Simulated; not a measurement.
Reaction: C2H5NO (SMILES CC(N)=O) → C2H3O (SMILES C[C]=O, doublet) + NH2 (SMILES [NH2], doublet) (the C-N bond breaks)
Each species at its own B3LYP-D3(BJ)/def2-TZVP minimum, one conformer.

Property: bond dissociation energy (enthalpy at 298 K, B3LYP-D3(BJ) rigid-rotor harmonic-oscillator terms), in kcal/mol. Open shells are spin-unrestricted; no spin-orbit coupling. CBS(X,Y): correlation extrapolated as X^-3, Hartree-Fock from the larger set. A bracket is a step between two methods taken in the basis named. Functionals run without relativity, which enters their misses. Double hybrids freeze cores in their MP2 part. '+ core + X2C': CCSD(T) terms for core correlation (cc-pwCVTZ) and scalar relativity (cc-pVTZ-DK).

CCSD(T)/CBS(cc-pVTZ,cc-pVQZ) + [CCSDT(Q) - CCSD(T)]/cc-pVDZ + core + X2C gives 98.5 kcal/mol.

**Question.** How far off this value is PBE/def2-TZVPD, in which direction, and which of these levels come nearer: r2SCAN/def2-TZVPD, B3LYP/def2-TZVPD, PBE0/def2-TZVPD, B2PLYP/def2-TZVPD, CCSD(T)/CBS(cc-pVTZ,cc-pVQZ) + core + X2C?

**Answer.** PBE gives 97.8 kcal/mol, 0.7 kcal/mol below it. Differences of the others: r2SCAN/def2-TZVPD -4.2; B3LYP/def2-TZVPD -6.3; PBE0/def2-TZVPD -1.2; B2PLYP/def2-TZVPD -3.9; CCSD(T)/CBS(cc-pVTZ,cc-pVQZ) + core + X2C 0.2 kcal/mol. Nearer than PBE: CCSD(T)/CBS(cc-pVTZ,cc-pVQZ) + core + X2C.
